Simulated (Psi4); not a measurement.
**[HO2]− (SMILES [O-]O): wB97M-V/def2-TZVPPD**

Aim: the vertical ionisation energy of [HO2]− at wB97M-V/def2-TZVPPD, from 2 runs. 

The calculation is run with Psi4 1.11.

3 further runs of the same task are left out: 3 set aside as unsound or not needed.

## 1. Starting point

[HO2]− has 3 atoms, charge -1, and is taken as a singlet. As SMILES, `[O-]O`. The shape is that of a PBE0-D4/def2-TZVPD optimisation.

Bond lengths: O1–O2 1.479 Å, O2–H3 0.961 Å. Angles: O1–O2–H3 100.1°.

## 2. A single-point energy at wB97M-V/def2-TZVPPD

Input file ho2.xyz:

```xyz
3
HO2
O     -0.357760     1.025590    -0.080830
O     -0.242260    -0.445880    -0.180750
H      0.600030    -0.579720     0.261570
```

Input file run.py:

```python
import numpy as np
from ase.calculators.psi4 import Psi4
from ase.io import read

mol = read('ho2.xyz')
calc = Psi4(atoms=mol, method='wb97m-v', basis='def2-TZVPPD', memory='1600MB', num_threads=1, charge=-1, multiplicity=1, label='calc')
calc.psi4.set_options({'puream': True, 'e_convergence': 1e-09, 'd_convergence': 1e-08, 'scf_type': 'pk', 'dft_radial_points': 99, 'dft_spherical_points': 590})
mol.calc = calc

print(f'energy: {mol.get_potential_energy():.6f} eV')
```

Run with:

```bash
$ python run.py
```

calc.dat:

```text
[...]
  Running in c1 symmetry.
[...]
  Nuclear repulsion =   29.527067200135448
[...]
  Multiplicity = 1
[...]
  Nalpha       = 9
  Nbeta        = 9
[...]
    Number of basis functions: 97
[...]
   @RKS iter   1:  -150.77594151841032   -6.80109e-01   6.67636e-03 ADIIS/DIIS
[...]
   @RKS iter  13:  -150.96671844018505   -5.94014e-12   5.31795e-09 DIIS
[...]
    Orbital Energies [Eh]
    ---------------------
    Doubly Occupied:
       1A    -19.108127     2A    -19.030523     3A     -0.912114
       4A     -0.654949     5A     -0.328535     6A     -0.229929
       7A     -0.211908     8A     -0.069727     9A     -0.044045
[...]
  @RKS Final Energy:  -150.96671844018505
   => Energetics <=
    Nuclear Repulsion Energy =             29.5270672001354484
    One-Electron Energy =                -271.8304847543724350
    Two-Electron Energy =                 104.0127126759785909
    DFT Exchange-Correlation Energy =     -12.7505172813651892
    Empirical Dispersion Energy =           0.0000000000000000
    VV10 Nonlocal Energy =                  0.0745037194385119
    Total Energy =                       -150.9667184401850477
[...]
 Multipole Moments:
 ------------------------------------------------------------------------------------
     Multipole            Electronic (a.u.)      Nuclear  (a.u.)        Total (a.u.)
 ------------------------------------------------------------------------------------
 L = 1.  Multiply by 2.5417464519 to convert [e a0] to [Debye]
 Dipole X            :         -0.2571400            0.8177255            0.5605854
 Dipole Y            :         -0.0789345           -0.7900467           -0.8689812
 Dipole Z            :         -0.1482721            0.3564761            0.2082040
 Magnitude           :                                                    1.0548617
[...]
```

On the terminal:

```text
energy: -4108.013652 eV
```

It took 35 s on 1 thread of Intel Xeon Platinum 8488C (Sapphire Rapids), shared host; peak memory 0.87 GiB.

## 3. Doublet neutral HO2 at the same level

Input file input.dat:

```
memory 1600 mb

molecule {
  0 2
  O     -0.67606842     1.93808422    -0.15274656
  O     -0.45780505    -0.84259108    -0.34156800
  H      1.13389237    -1.09551203     0.49429566
  units bohr
  symmetry c1
}

set basis def2-TZVPPD
set reference uks
set puream true
set e_convergence 1e-09
set d_convergence 1e-08
set scf_type pk
set dft_radial_points 99
set dft_spherical_points 590
set maxiter 100

energy("wb97m-v")
```

Run with:

```bash
$ psi4 -i input.dat -o output.dat -n 1
```

output.dat:

```text
[...]
  Running in c1 symmetry.
[...]
  Nuclear repulsion =   29.527067201919131
[...]
  Multiplicity = 2
[...]
  Nalpha       = 9
  Nbeta        = 8
[...]
    Number of basis functions: 97
[...]
   @UKS iter   1:  -150.87629727912611   -7.80465e-01   3.03804e-03 DIIS/ADIIS
[...]
   @UKS iter  15:  -150.91773490530653   -1.69678e-11   9.97725e-09 DIIS
[...]
   @S^2 Observed:                7.552009123E-01
[...]
    Orbital Energies [Eh]
    ---------------------
    Alpha Occupied:
       1A    -19.455194     2A    -19.454416     3A     -1.266127
       4A     -1.034447     5A     -0.658304     6A     -0.581828
       7A     -0.576958     8A     -0.446916     9A     -0.444953
    Alpha Virtual:
      10A      0.028366    11A      0.051932    12A      0.096491
      13A      0.098476    14A      0.103680    15A      0.132957
      16A      0.138769    17A      0.140583    18A      0.213276
      19A      0.229486    20A      0.282852    21A      0.297695
      22A      0.303254    23A      0.438397    24A      0.457719
      25A      0.461723    26A      0.499626    27A      0.508177
[...]
  @UKS Final Energy:  -150.91773490530653
   => Energetics <=
    Nuclear Repulsion Energy =             29.5270672019191309
    One-Electron Energy =                -265.8415786979225004
    Two-Electron Energy =                  97.9159204777247112
    DFT Exchange-Correlation Energy =     -12.5906968480741490
    Empirical Dispersion Energy =           0.0000000000000000
    VV10 Nonlocal Energy =                  0.0715529610462693
    Total Energy =                       -150.9177349053065313
[...]
 Multipole Moments:
 ------------------------------------------------------------------------------------
     Multipole            Electronic (a.u.)      Nuclear  (a.u.)        Total (a.u.)
 ------------------------------------------------------------------------------------
 L = 1.  Multiply by 2.5417464519 to convert [e a0] to [Debye]
 Dipole X            :         -0.2221670            0.8887421            0.6665751
 Dipole Y            :          0.4116890           -0.7937641           -0.3820751
 Dipole Z            :         -0.0000000           -0.0000000           -0.0000000
 Magnitude           :                                                    0.7683123
[...]
```

Run time: 49 s. Hardware: 1 thread of Intel Xeon Platinum 8488C (Sapphire Rapids), shared host; peak memory 0.85 GiB.

## 4. What came out

Level: wB97M-V/def2-TZVPPD.

| quantity | value |
| --- | --- |
| singlet [HO2]−: total energy | -150.96672 Eh |
| singlet [HO2]−: HOMO energy | -1.20 eV |
| singlet [HO2]−: LUMO energy | 5.50 eV |
| singlet [HO2]−: HOMO–LUMO gap (to an unbound level, set by the basis) | 6.69 eV |
| doublet neutral HO2: total energy | -150.91773 Eh |
| doublet neutral HO2: dipole moment | 1.95 D |
| doublet neutral HO2: HOMO energy (highest over α and β) | -11.46 eV |
| doublet neutral HO2: LUMO energy (lowest over α and β) | -1.64 eV |
| doublet neutral HO2: ⟨S²⟩ | 0.755 |
| vertical detachment energy (to the doublet neutral) | 1.333 eV |

**Reading.** The vertical ionisation energy comes to 1.33 eV (129 kJ/mol). The negative HOMO energy of the first species, 1.20 eV, lies 0.13 eV below that difference.
